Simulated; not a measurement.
**C2H6O3: geometry and frequencies at several levels**

Wanted for C2H6O3: geometry and frequencies at several levels.

Program: an electronic-structure code. Level of theory: the levels named in each step. These are calculated values, not measurements.

## Step 1: The system as given

Bond lengths: O2–C3 1.203 Å, C3–C4 1.503 Å, C4–O5 1.389 Å, O1–H6 0.959 Å, O1–H7 0.970 Å, C3–H8 1.107 Å, C4–H9 1.108 Å, C4–H10 1.096 Å, O5–H11 0.981 Å. Angles: O2–C3–C4 126.0°, O2–C3–H8 121.1°, C4–C3–H8 112.9°, C3–C4–O5 116.2°, C3–C4–H9 105.6°, C3–C4–H10 108.6°, O5–C4–H9 111.8°, O5–C4–H10 107.3°, H9–C4–H10 106.9°, C4–O5–H11 109.9°, H6–O1–H7 106.9°.

Structure file:

```xyz
11

O    -0.0114   -1.4058    1.6607
O    -0.9092   -0.7104   -0.8856
C    -0.2036    0.1294   -1.3794
C     0.6732    1.0961   -0.6341
O     0.4819    1.1633    0.7400
H    -0.6363   -1.4002    2.3885
H    -0.5290   -1.4873    0.8449
H    -0.1242    0.2345   -2.4783
H     1.7132    0.8152   -0.8921
H     0.5048    2.1015   -1.0363
H     0.4399    0.2580    1.1164
```

## Step 2: A rough first relaxation, PBE-D4/def2-SVP

File input.yaml:

```yaml
crystal:
  periodic: [false, false, false]
  atoms:
    - { symbol: O, position_ang: [-0.01142, -1.40581, 1.66068] }
    - { symbol: O, position_ang: [-0.9092, -0.71035, -0.88559] }
    - { symbol: C, position_ang: [-0.20357, 0.12936, -1.37942] }
    - { symbol: C, position_ang: [0.67322, 1.0961, -0.63405] }
    - { symbol: O, position_ang: [0.48185, 1.16333, 0.74] }
    - { symbol: H, position_ang: [-0.63629, -1.40021, 2.38845] }
    - { symbol: H, position_ang: [-0.529, -1.48726, 0.84493] }
    - { symbol: H, position_ang: [-0.12421, 0.23454, -2.47825] }
    - { symbol: H, position_ang: [1.71316, 0.81522, -0.89208] }
    - { symbol: H, position_ang: [0.50479, 2.10146, -1.03627] }
    - { symbol: H, position_ang: [0.43988, 0.25799, 1.11637] }
basis:
  gaussian: { orbitals: def2-SVP }
hamiltonian:
  xc: pbe
  dispersion: d4
relax:
  f_tol: 0.03
  max_steps: 200
```

Run with:

```
$ dft run input.yaml --threads 4 --pin off --max-ram 10240MiB --backend cpu --events-out ev --progress --plain --runs-dir out
```

Output, shortened:

```text
Warning: RAYON_NUM_THREADS=4 ignored (pool sized by the plan → 4); use --threads N
[...]
Functional definition: PBE
[...]
1093 factors; their error is unknown
[...]
mean field -8296.86173344 eV, -304.9040448892 hartree, gradient 6.9e-5 eV, S^2 0.000000; 0 other end points of the search recorded, 0 dependent functions left out
[...]
reference -8296.86176196 eV, -304.9040459373 hartree; 21, 21 occupied and 79, 79 virtual orbitals, 1093 factors
relax step   1: F+E_penalty+E_count = -8297.01915626 eV  Δ(F+E_penalty+E_count) = +0.000e0 eV  max|allowed force component| = 1.199e0 eV/Å  Δτ_max = 0.0000 Å  (28 SCF iters, accepted)
[...]
Atom 3 at     0.653228     1.068797    -0.569987 Å, force    -0.000158    -0.003796    -0.022785 eV/Å
Atom 4 at     0.511119     1.100526     0.800996 Å, force    -0.008197    -0.011008     0.026147 eV/Å
Atom 5 at    -0.689083    -1.202351     2.295267 Å, force    -0.010875     0.004490     0.009621 eV/Å
Atom 6 at    -0.498279    -1.398732     0.780835 Å, force    -0.000237    -0.010151    -0.011329 eV/Å
Atom 7 at    -0.155522     0.264746    -2.475680 Å, force    -0.005463    -0.012120     0.019940 eV/Å
Atom 8 at     1.699123     0.837364    -0.939427 Å, force     0.006057    -0.000800    -0.011449 eV/Å
Atom 9 at     0.453045     2.082384    -0.997195 Å, force    -0.001844    -0.007536     0.016724 eV/Å
Atom 10 at     0.495243     0.166318     1.162658 Å, force     0.001424     0.012528    -0.001264 eV/Å
Dipole moment:    -0.093731     0.128441    -0.269417 e Å
```

It took 5.7 s on 4 threads of Intel Xeon Platinum 8375C at 2.90GHz (Ice Lake), shared host; peak memory 0.15 GiB.

Step by step:

| step | E - E(step 1) (eV) | largest force component (eV/Å) |
| --- | --- | --- |
| 1 | 0.0000 | 1.1986 |
| 2 | -0.0859 | 0.5983 |
| 3 | -0.0994 | 0.3963 |
| 4 | -0.1075 | 0.2146 |
| 5 | -0.1073 | 0.3010 |
| 6 | -0.1116 | 0.0409 |
| 7 | -0.1119 | 0.0261 |

Step 1 is the start. Step 5 was tried and not accepted.

Before: Bond lengths: O2–C3 1.203 Å, C3–C4 1.503 Å, C4–O5 1.389 Å, O1–H6 0.959 Å, O1–H7 0.970 Å, C3–H8 1.107 Å, C4–H9 1.108 Å, C4–H10 1.096 Å, O5–H11 0.981 Å. Angles: O2–C3–C4 126.0°, O2–C3–H8 121.1°, C4–C3–H8 112.9°, C3–C4–O5 116.2°, C3–C4–H9 105.6°, C3–C4–H10 108.6°, O5–C4–H9 111.8°, O5–C4–H10 107.3°, H9–C4–H10 106.9°, C4–O5–H11 109.9°, H6–O1–H7 106.9°.

After: Bond lengths: O2–C3 1.223 Å, C3–C4 1.510 Å, C4–O5 1.379 Å, O1–H6 0.976 Å, O1–H7 0.992 Å, C3–H8 1.133 Å, C4–H9 1.133 Å, C4–H10 1.118 Å, O5–H11 1.002 Å. Angles: O2–C3–C4 126.3°, O2–C3–H8 120.1°, C4–C3–H8 113.6°, C3–C4–O5 118.3°, C3–C4–H9 102.9°, C3–C4–H10 106.2°, O5–C4–H9 115.1°, O5–C4–H10 109.9°, H9–C4–H10 103.1°, C4–O5–H11 109.8°, H6–O1–H7 102.9°.

(Part 1 of 4 ends here.)
